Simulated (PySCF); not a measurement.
Isomers of C6H7N, one GFN2-xTB conformer each. Single-point energies are computed at PBE0/pcSseg-1 (PySCF, gas phase, no added dispersion term), electronic only.

Problem. Rank them by PBE0/pcSseg-1 energy, lowest first (kcal/mol).
A. `C=C1CC[C@H]1C#N`
B. `Cc1cccnc1`
C. `[CH:1]#[C:2][CH2:3][CH2:4][CH2:5][C:6]#[N:7]` with C2–C3–C4–C5 65°, C3–C4–C5–C6 66°
D. `c1nc(C)ccc1`
E. `Nc1ccccc1`
F. `Cc1ccncc1`

Solution. E (0.0), D (2.8), F (3.8), B (4.4), A (47.3), C (58.9).

As drawn, the lowest has an aromatic ring and an N–H bond, which the highest lacks; the highest has a C≡N group and a C≡C bond, which the lowest lacks. Neighbours under 2.5 kcal/mol apart (Cc1ccccn1 and Cc1ccncc1; Cc1ccncc1 and Cc1cccnc1) can change places with a better method, another conformer or zero-point energy. GFN2-xTB itself gives, in the same order: 3.9, 0.0, 0.3, 0.7, 43.4, 60.3. GFN2-xTB puts Cc1ccccn1 lowest instead; measured from each level's own lowest isomer, the values differ by up to 3.9 kcal/mol (Nc1ccccc1: 3.9 against 0.0).

Problem. Which frontier levels, dipoles and rotational constants go with these structures?

Solution. 
| SMILES | HOMO (eV, PBE0/pcSseg-1) | LUMO (eV) | dipole (D) | A, B, C (MHz) |
| --- | --- | --- | --- | --- |
| Nc1ccccc1 | -5.87 | 0.03 | 1.78 | 5685, 2640, 1805 |
| Cc1ccccn1 | -7.28 | -0.61 | 1.94 | 5782, 2672, 1848 |
| Cc1ccncc1 | -7.27 | -0.59 | 2.75 | 5925, 2572, 1814 |
| Cc1cccnc1 | -7.25 | -0.67 | 2.47 | 5778, 2623, 1824 |
| C=C1CC[C@H]1C#N | -7.81 | -0.45 | 4.20 | 4237, 2418, 1718 |
| C#CCCCC#N | -8.10 | 0.55 | 3.78 | 5081, 1522, 1426 |

Cost: 6 timed runs behind this (PBE0/pcSseg-1 NMR shielding; inputs of 14 atoms) took 11 to 23 s of wall time each (median 17 s), on one thread (processor not recorded).
